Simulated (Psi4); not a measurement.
# HF/def2-SVP run of C3H5Cl (allyl chloride)

What is the vertical singlet–triplet gap of C3H5Cl (allyl chloride) at HF/def2-SVP? 

The results are computed with Psi4 1.11.

1 further run of the same task is left out (set aside as unsound or not needed).

## 1. Starting point

C3H5Cl: 9 atoms, total charge 0, spin state singlet. As SMILES, `C=CCCl`. Geometry: relaxed at PBE0-D4/def2-TZVP. This is one conformer, not always the lowest.

Bond lengths: C1–C2 1.325 Å, C2–C3 1.483 Å, C3–Cl4 1.795 Å, C1–H5 1.083 Å, C1–H6 1.085 Å, C2–H7 1.087 Å, C3–H8 1.089 Å, C3–H9 1.090 Å. Some angles: C1–C2–C3 123.4°, C2–C3–Cl4 111.0°, C1–C2–H7 120.5°, C3–C2–H7 116.1°, C2–C1–H5 121.5°, C2–C1–H6 121.4°, C2–C3–H8 111.7°, C2–C3–H9 111.8°, Cl4–C3–H8 107.1°, Cl4–C3–H9 105.6°.

## 2. Energy and forces at HF/def2-SVP

File job.in:

```
memory 2200 MB

molecule {
  0 1
  C
  C 1 R2
  C 2 R3 1 A3
  Cl 3 R4 2 A4 1 D4
  H 1 R5 2 A5 3 D5
  H 1 R6 5 A6 2 D6
  H 2 R7 1 A7 5 D7
  H 3 R8 2 A8 7 D8
  H 3 R9 8 A9 2 D9

  R2 = 1.324778
  R3 = 1.482932
  A3 = 123.41001
  R4 = 1.794919
  A4 = 110.99622
  D4 = 119.62299
  R5 = 1.083395
  A5 = 121.49536
  D5 = 178.76563
  R6 = 1.085459
  A6 = 117.0714
  D6 = 179.93069
  R7 = 1.086534
  A7 = 120.45211
  D7 = -0.88651
  R8 = 1.089021
  A8 = 111.74377
  D8 = 179.86947
  R9 = 1.090472
  A9 = 109.33257
  D9 = 124.3481
  units angstrom
  symmetry c1
  no_reorient
  no_com
}

set basis def2-SVP
set puream true
set e_convergence 1e-09
set d_convergence 1e-08
set scf_type pk

e, wfn = gradient('scf', return_wfn=True)
oeprop(wfn, 'MAYER_INDICES', 'QUADRUPOLE', 'DIPOLE', title='SCF')
print_variables()
```

Command:

```sh
psi4 -i job.in -o job.out -n 1
```

job.out:

```text
[...]
  Running in c1 symmetry.
[...]
  Nuclear repulsion =  144.034798455812563
[...]
  Multiplicity = 1
[...]
  Nalpha       = 20
  Nbeta        = 20
[...]
    Number of basis functions: 85
[...]
   @RHF iter   1:  -575.68766603170923   -5.06589e-01   3.68822e-03 ADIIS/DIIS
[...]
   @RHF iter  12:  -575.75786602656444   -2.16005e-12   3.00486e-09 DIIS
[...]
    Orbital Energies [Eh]
    ---------------------
    Doubly Occupied:
       1A   -104.771927     2A    -11.298031     3A    -11.251058
       4A    -11.245433     5A    -10.535548     6A     -8.010556
       7A     -8.007114     8A     -8.007036     9A     -1.137025
      10A     -1.045806    11A     -0.904472    12A     -0.773229
      13A     -0.668924    14A     -0.624932    15A     -0.592576
      16A     -0.541331    17A     -0.523394    18A     -0.433419
      19A     -0.427483    20A     -0.380933
[...]
  @RHF Final Energy:  -575.75786602656444
   => Energetics <=
    Nuclear Repulsion Energy =            144.0347984558125631
    One-Electron Energy =               -1077.2248764316536835
    Two-Electron Energy =                 357.4322119492767342
    Total Energy =                       -575.7578660265644430
[...]
  -Total Gradient:
     Atom            X                  Y                   Z
    ------   -----------------  -----------------  -----------------
       1        0.000491380743    -0.000620704725    -0.003872362864
       2        0.000414487982    -0.006018630222     0.008695209825
       3        0.003616568063     0.007431297081    -0.003392706417
       4       -0.003559573803     0.000539049744    -0.002811188605
       5       -0.000196732195     0.000707690843    -0.000282891181
       6        0.000090165873    -0.001319620111     0.000074651830
       7        0.000003658484     0.000930248585     0.001060014341
       8        0.000534687909    -0.001814897363    -0.001826024225
       9       -0.001394643053     0.000165566168     0.002355297304
[...]
 Multipole Moments:
 ------------------------------------------------------------------------------------
     Multipole            Electronic (a.u.)      Nuclear  (a.u.)        Total (a.u.)
 ------------------------------------------------------------------------------------
 L = 1.  Multiply by 2.5417464519 to convert [e a0] to [Debye]
 Dipole X            :          3.9571930           -4.6199491           -0.6627561
 Dipole Y            :         -1.9691543            2.0384599            0.0693056
 Dipole Z            :          5.4898830           -5.9999131           -0.5100302
 Magnitude           :                                                    0.8391541
 L = 2.  Multiply by 1.3450342976 to convert [e a0^2] to [Debye ang]
 Quadrupole XX       :       -105.5273579           80.9137528          -24.6136051
 Quadrupole XY       :         44.6671754          -44.1648207            0.5023547
[...]
```

Wall time 6.9 s (1 thread of Intel Xeon Platinum 8259CL at 2.50GHz (Skylake/Cascade Lake), shared host); peak memory 0.28 GiB.

## 3. The triplet

File run.py:

```python
import psi4

psi4.set_memory(2200000000)
psi4.set_num_threads(1)
psi4.core.set_output_file('psi4.out', False)

mol = psi4.geometry("""
0 3
C
C 1 1.324778
C 2 1.482932 1 123.41001
Cl 3 1.794919 2 110.99622 1 119.62299
H 1 1.083395 2 121.49536 3 178.76563
H 1 1.085459 5 117.0714 2 179.93069
H 2 1.086534 1 120.45211 5 -0.88651
H 3 1.089021 2 111.74377 7 179.86947
H 3 1.090472 8 109.33257 2 124.3481
symmetry c1
""")

psi4.set_options({
    'reference': 'uhf',
    'puream': True,
    'e_convergence': 1e-09,
    'd_convergence': 1e-08,
    'scf_type': 'pk',
    'maxiter': 100,
})

E, wfn = psi4.gradient("scf/def2-SVP", molecule=mol, return_wfn=True)
print('gradient / Eh bohr^-1')
print(E.np.round(6))
print(f'energy = {wfn.energy():.10f} Eh')
```

Command:

```sh
python run.py
```

psi4.out:

```text
[...]
  Running in c1 symmetry.
[...]
  Nuclear repulsion =  144.034798455812563
[...]
  Multiplicity = 3
[...]
  Nalpha       = 21
  Nbeta        = 19
[...]
    Number of basis functions: 85
[...]
   @UHF iter   1:  -575.27841736738822   -9.73406e-02   6.38202e-03 ADIIS/DIIS
[...]
   @UHF iter  17:  -575.62952240406275   -5.22959e-12   6.81193e-09 DIIS
[...]
   @S^2 Observed:                2.021700252E+00
[...]
    Orbital Energies [Eh]
    ---------------------
    Alpha Occupied:
       1A   -104.768404     2A    -11.293697     3A    -11.241297
       4A    -11.238881     5A    -10.532355     6A     -8.009022
       7A     -8.003632     8A     -8.003444     9A     -1.151448
      10A     -1.082515    11A     -0.918874    12A     -0.796527
      13A     -0.678605    14A     -0.631428    15A     -0.613264
      16A     -0.561219    17A     -0.524292    18A     -0.505285
      19A     -0.430332    20A     -0.426607    21A     -0.249640
    Alpha Virtual:
      22A      0.179789    23A      0.202839    24A      0.217595
      25A      0.246547    26A      0.257538    27A      0.276325
[...]
  @UHF Final Energy:  -575.62952240406275
   => Energetics <=
    Nuclear Repulsion Energy =            144.0347984558125631
    One-Electron Energy =               -1077.1233663512889507
    Two-Electron Energy =                 357.4590454914137467
    Total Energy =                       -575.6295224040627545
  UHF NO Occupations:
  HONO-2 :   19  A 1.9958958
  HONO-1 :   20  A 1.0000000
[...]
 Multipole Moments:
 ------------------------------------------------------------------------------------
     Multipole            Electronic (a.u.)      Nuclear  (a.u.)        Total (a.u.)
 ------------------------------------------------------------------------------------
 L = 1.  Multiply by 2.5417464519 to convert [e a0] to [Debye]
 Dipole X            :          3.9430244           -4.6199491           -0.6769247
 Dipole Y            :         -1.9326155            2.0384599            0.1058445
 Dipole Z            :          5.4777923           -5.9999131           -0.5221209
 Magnitude           :                                                    0.8614176
[...]
  -Total Gradient:
     Atom            X                  Y                   Z
    ------   -----------------  -----------------  -----------------
       1       -0.001362033703     0.000147490300     0.223561667940
       2        0.004893583361    -0.002772619805    -0.220636749402
       3        0.008050331152    -0.004430317373     0.004309229133
       4       -0.009130606071     0.003299310617    -0.007045806659
       5       -0.000267119708     0.003106146683     0.000547277355
       6       -0.000336526120    -0.003667719509     0.000823794704
       7       -0.000535699335     0.003026725273     0.000284746627
       8        0.000461454390    -0.000752772446    -0.001931979895
       9       -0.001773383959     0.002043756265     0.000087820206
[...]
```

Standard output:

```text
gradient / Eh bohr^-1
[[-1.36200e-03  1.47000e-04  2.23562e-01]
 [ 4.89400e-03 -2.77300e-03 -2.20637e-01]
 [ 8.05000e-03 -4.43000e-03  4.30900e-03]
 [-9.13100e-03  3.29900e-03 -7.04600e-03]
 [-2.67000e-04  3.10600e-03  5.47000e-04]
 [-3.37000e-04 -3.66800e-03  8.24000e-04]
 [-5.36000e-04  3.02700e-03  2.85000e-04]
 [ 4.61000e-04 -7.53000e-04 -1.93200e-03]
 [-1.77300e-03  2.04400e-03  8.80000e-05]]
energy = -575.6295224041 Eh
```

Run time: 8.1 s. Hardware: 1 thread of Intel Xeon Platinum 8259CL at 2.50GHz (Skylake/Cascade Lake), shared host; peak memory 0.28 GiB.

## 4. Outcome

Level: HF/def2-SVP.

| quantity | value |
| --- | --- |
| singlet: total energy | -575.75787 Eh |
| singlet: dipole moment | 2.13 D |
| singlet: HOMO energy | -10.37 eV |
| singlet: LUMO energy | 3.97 eV |
| singlet: HOMO–LUMO gap | 14.33 eV |
| singlet: largest force on an atom | 0.544 eV/Å |
| triplet: total energy | -575.62952 Eh |
| triplet: dipole moment | 2.19 D |
| triplet: HOMO energy (highest over α and β) | -6.79 eV |
| triplet: LUMO energy (lowest over α and β) | 0.85 eV |
| triplet: ⟨S²⟩ | 2.022 |
| triplet: largest force on an atom | 11.496 eV/Å |
| vertical energy of the triplet above the singlet | 3.492 eV |

At this shape the triplet lies 3.49 eV (337 kJ/mol) above the singlet. The largest force (singlet) is 0.54 eV/Å: the shape isn't a stationary point for this species at this level.
